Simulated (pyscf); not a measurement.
O=Ta(F)(F)–F (SMILES [O]=[Ta]([F])([F])[F]) + H₂ (SMILES [H][H]) → HO–TaH(F)(F)–F (SMILES [OH][TaH]([F])([F])[F]) (addition across a multiple bond or ene-type step; singlet surface; H–H broken, H–O, H–Ta formed). PySCF, gas phase, ωB97X-D3(BJ)/def2-SVP geometries. Rate constants from transition-state theory at the high-pressure limit, ωB97M-D3(BJ)/def2-TZVP energies (ideal gas, 1 atm, RRHO with modes under 100 cm⁻¹ raised to 100, one conformer, R ln 2 for chiral ones without a mode under 150 cm⁻¹; no tunnelling), k in cm³ molecule⁻¹ s⁻¹.

```
T (K)  1000/T  log10 k
-----  ------  -------
298     3.354   -33.44
600     1.667   -22.48
900     1.111   -18.80
1200    0.833        ?
```

Task: Fit an Arrhenius line to the three values, give the activation energy, and predict k at 1200 K.

Result: Least squares gives log10 k = -11.58 − 6.52 × 1000/T, so Ea = 6.52 × ln 10 × 1.987 = 29.8 kcal/mol, against an electronic barrier of 27.7. At 1200 K the line gives -17.01; the computed value is -16.89 (ΔG‡ = 63.2 kcal/mol), a factor 1.3 over the line, since the plot is curved. One saddle was located; it need not be the lowest between these sides. Elements past Kr carry the def2 core potentials, without spin-orbit coupling.
